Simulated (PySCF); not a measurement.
These 10 structures share the formula C5H7N. Level of theory: PySCF 2.14.0, PBE0-D3(BJ)/def2-SVP geometry optimisation, gas phase. Energies are electronic, without zero-point or thermal terms, for one conformer each. No frequencies were run at this level. Point groups hold within 0.08 Å.

Question: Rank from lowest to highest electronic energy at this level (kcal/mol).
A. `[CH2:1]=[N:2][C@H:3]1[CH2:4][C:5]1=[CH2:6]` with C1–N2–C3–C4 151°
B. 2-methyl-1H-pyrrole, `Cc1ccc[nH]1`
C. `[H]/[N:6]=[CH:5]/[CH:4]=[CH:3]\[CH:2]=[CH2:1]` with C1–C2–C3–C4 180°, C3–C4–C5–N6 180°
D. `[CH2:1]=[CH:2][C:3](=[CH2:4])[N:5]=[CH2:6]` with C1–C2–C3–C4 -176°, C2–C3–N5–C6 130°
E. `[CH3:1]/[CH:2]=[CH:3]\[CH2:4][C:5]#[N:6]` with C2–C3–C4–C5 -122°
F. `[H]/[N:2]=[CH:3]\[C@:4]12[CH2:5][C@H:6]1[CH2:7]2` with N2–C3–C4–C5 -175°
G. `[H]/[N:2]=[CH:3]/[C@:4]12[CH2:5][C@H:6]1[CH2:7]2` with N2–C3–C4–C5 176°
H. `[H]/[N:6]=[CH:5]/[C:3](=[C:2]=[CH2:1])[CH3:4]` with C2–C3–C5–N6 180°
I. `[CH:1]#[C:2]/[CH:3]=[CH:4]/[CH2:5][NH2:6]` with C3–C4–C5–N6 117°, C4–C5–N6–H 62° and -54°
J. `[CH3:1]/[CH:2]=[CH:3]/[CH2:4][C:5]#[N:6]` with C2–C3–C4–C5 -121°

Answer: B (0.0), J (28.9), E (29.8), C (42.3), D (49.3), H (51.4), G (58.0), F (58.3), A (65.3), I (67.5).

As drawn, the lowest has an aromatic ring, which the highest lacks; the highest has a C≡C bond and a C=C bond outside aromatic rings, which the lowest lacks. Neighbours under 2.5 kcal/mol apart (C/C=C/CC#N and C/C=C\CC#N; C=CC(=C)N=C and [H]/N=C/C(C)=C=C; [H]/N=C/[C@]12C[C@H]1C2 and [H]/N=C\[C@]12C[C@H]1C2; C=N[C@H]1CC1=C and C#C/C=C/CN) can change places with a better method, another conformer or zero-point energy. C/C=C/CC#N and C/C=C\CC#N are stereoisomers, 0.9 kcal/mol apart in the conformers taken. [H]/N=C/[C@]12C[C@H]1C2 and [H]/N=C\[C@]12C[C@H]1C2 are stereoisomers, 0.3 kcal/mol apart in the conformers taken.

```csv
SMILES,E (Eh),E rel (kcal/mol),dipole (D),point group,"A, B, C (MHz)"
Cc1ccc[nH]1,-249.02853,0.0,2.13,Cs,"8593, 3446, 2498"
C/C=C/CC#N,-248.98253,28.9,4.20,C1,"12844, 1477, 1400"
C/C=C\CC#N,-248.98110,29.8,4.22,C1,"9860, 1683, 1615"
[H]/N=C/C=C\C=C,-248.96106,42.3,2.26,Cs,"15177, 1585, 1435"
C=CC(=C)N=C,-248.94989,49.3,1.31,C1,"5668, 3169, 2113"
[H]/N=C/C(C)=C=C,-248.94660,51.4,1.71,Cs,"7129, 2337, 1802"
[H]/N=C/[C@]12C[C@H]1C2,-248.93607,58.0,2.03,C1,"8189, 2992, 2496"
[H]/N=C\[C@]12C[C@H]1C2,-248.93558,58.3,2.45,C1,"8122, 2956, 2465"
C=N[C@H]1CC1=C,-248.92451,65.3,1.29,C1,"8128, 2452, 2052"
C#C/C=C/CN,-248.92099,67.5,0.77,C1,"17208, 1384, 1349"
```

Run times: 10 timed runs behind this (PBE0-D3(BJ)/def2-SVP geometry optimisation; inputs of 13 atoms) took 18 to 69 s of wall time each (median 49 s), on one thread of various Arm Neoverse processors (where recorded). Some hosts were shared with other jobs.
